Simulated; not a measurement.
Breaking the O1–O2 bond in O2 (multiplicity 3 held). Energies count from the point at 1.204 Å.


Unrestricted levels (U-) break spin symmetry where that is lower. Active spaces are followed from rest. Levels need not reach the same state.

Frozen-core correlation.

Run with an electronic-structure code (Gaussian orbitals).

U-PBE/cc-pVTZ gives 670.9 kJ/mol for the energy at R = 4.817 Å.

Question: Predict the shift from PBE, with its sign, for: U-r2SCAN/cc-pVTZ, U-B3LYP/cc-pVTZ, U-wB97X-V/cc-pVTZ, U-MP2/cc-pVTZ, SC-NEVPT2 on CASSCF(12,8)/cc-pVTZ, FIC-MRCISD+Q on CASSCF(12,8)/cc-pVTZ.

Answer: U-r2SCAN/cc-pVTZ -66.2; U-B3LYP/cc-pVTZ -85.7; U-wB97X-V/cc-pVTZ -69.1; U-MP2/cc-pVTZ -47.4; SC-NEVPT2 on CASSCF(12,8)/cc-pVTZ -177.3; FIC-MRCISD+Q on CASSCF(12,8)/cc-pVTZ -201.0 kJ/mol. 0 of 6 lie above PBE; the widest gap is to FIC-MRCISD+Q on CASSCF(12,8)/cc-pVTZ.

Doubts at one or more of the structures used: a spin-contaminated determinant (U-PBE/cc-pVTZ, U-r2SCAN/cc-pVTZ, U-B3LYP/cc-pVTZ, U-wB97X-V/cc-pVTZ, U-MP2/cc-pVTZ).

The program is an electronic-structure code.
